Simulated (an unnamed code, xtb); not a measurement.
**Relative energy of two structures of C2HClF−**

Structure a is `F/[C-]=C\Cl`, a singlet and structure b is a singlet given by its coordinates. Both are gas-phase species (loosely bound parts included), relaxed with r2SCAN-D4/def2-SVPD.

a (Å):

```xyz
5

C    -0.3791   -0.4595   -0.1353
C    -0.5451    0.6600   -0.8389
Cl    0.9909   -1.7695   -0.3883
F     0.3846    0.8798   -1.8577
H    -1.0071   -0.7881    0.6905
```

b (Å):

| atom | x (Å) | y (Å) | z (Å) |
| --- | --- | --- | --- |
| C | -1.0371 | -2.2820 | 1.7665 |
| C | 0.1770 | -2.1169 | 2.1352 |
| Cl | 1.8215 | -1.3899 | 0.9173 |
| F | 0.8648 | -2.2923 | 3.2607 |
| H | -1.3570 | -2.0565 | 0.7496 |

Close contacts (Å): C1–C2 1.28, C2–Cl3 2.17, C2–F4 1.33, C1–H5 1.09.

Q: Which of the two would you expect CCSD(T)/def2-SVPD + ΔMP2/def2-TZVPPD electronic energies to favour?

A: Too close to call at this level: CCSD(T)/def2-SVPD + ΔMP2/def2-TZVPPD gives E(b) − E(a) = +0.032 eV.

Level by level:

| level | geometry | E(b) − E(a) (eV) | departure from the last row (eV) | job, with rough time for the two |
| --- | --- | --- | --- | --- |
| r2SCAN-D4/def2-SVPD | r2SCAN-D4/def2-SVPD | −0.078 | −0.111 | optimisation, 1.7 min |
| HF/def2-SVPD | r2SCAN-D4/def2-SVPD | +0.245 | +0.212 | part of the CCSD(T) run |
| MP2/def2-SVPD | r2SCAN-D4/def2-SVPD | −0.143 | −0.175 | part of the CCSD(T) run |
| CCSD(T)/def2-SVPD | r2SCAN-D4/def2-SVPD | −0.027 | −0.060 | single point |
| CCSD(T)/def2-SVPD + ΔMP2/def2-TZVPPD | r2SCAN-D4/def2-SVPD | +0.032 |  | single point, 60 s |

The largest departure from CCSD(T)/def2-SVPD + ΔMP2/def2-TZVPPD is that of HF/def2-SVPD, 0.212 eV. Levels run at GFN2-xTB geometries aren't shown. The last row adds to CCSD(T) the change of the MP2 difference between the two basis sets, here +0.060 eV.

With harmonic frequencies from r2SCAN-D4/def2-SVPD (ideal gas, rigid rotor, one conformer each, 200 K, 1 atm): on the last row, ΔE + ΔZPE = +0.016, ΔH = +0.021, ΔG = +0.010 eV.

The T1 diagnostic of structures a and b is large, so the coupled-cluster value is less sure. The correlated steps freeze 8 core orbitals. Codes used: unnamed code; the last row on 1 thread of AMD EPYC (Zen 3) on a shared host.

Cost: 12 timed runs behind this (inputs of 5 atoms), on one thread of AMD EPYC (Zen 3). The machines were shared, and the unnamed code was a development build.
